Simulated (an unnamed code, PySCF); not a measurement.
Noncovalent pair: C2H2 (SMILES C#C) (first 4 atoms) with C2H2 (SMILES C#C); geometry from B3LYP-D3(BJ)/def2-TZVP, rigid monomers moved along the line of their centres of mass till C2···H7 is 4.89 Å.
(charge 0, multiplicity 1):
```xyz
8

C      0.7375    -0.1307    -0.6673
C     -0.4347     0.0978    -0.7500
H      1.7786    -0.3337    -0.5954
H     -1.4755     0.3007    -0.8253
C     -0.2625     0.0271     5.1931
C     -0.3475     0.0357     6.3876
H     -0.1872     0.0194     4.1306
H     -0.4228     0.0430     7.4475
```

Interaction energies are E(AB) − E(A) − E(B) at the monomers' geometry in the complex; basis-set methods are counterpoise corrected.

Cores are frozen in the correlated methods. CBS: X⁻³ extrapolation of the correlation energy, Hartree–Fock from the larger set.

The values were computed with the unnamed code with Gaussian orbitals; PySCF for the dispersion terms.

PBE/def2-TZVPPD gives -0.8 kJ/mol for the interaction energy.

Where do these levels fall relative to PBE: PBE-D3(BJ)/def2-TZVPPD, r2SCAN/def2-TZVPPD, B3LYP/def2-TZVPPD, wB97M-V/def2-TZVPPD, MP2/CBS(aug-cc-pVDZ, aug-cc-pVTZ), MP2/CBS(aug-cc-pVDZ, aug-cc-pVTZ) + ΔCCSD(T)/aug-cc-pVDZ.

PBE-D3(BJ)/def2-TZVPPD -0.3; r2SCAN/def2-TZVPPD 0.0; B3LYP/def2-TZVPPD 0.2; wB97M-V/def2-TZVPPD -0.2; MP2/CBS(aug-cc-pVDZ, aug-cc-pVTZ) -0.2; MP2/CBS(aug-cc-pVDZ, aug-cc-pVTZ) + ΔCCSD(T)/aug-cc-pVDZ -0.2 kJ/mol. 2 of 6 lie above PBE; the widest gap is to PBE-D3(BJ)/def2-TZVPPD.
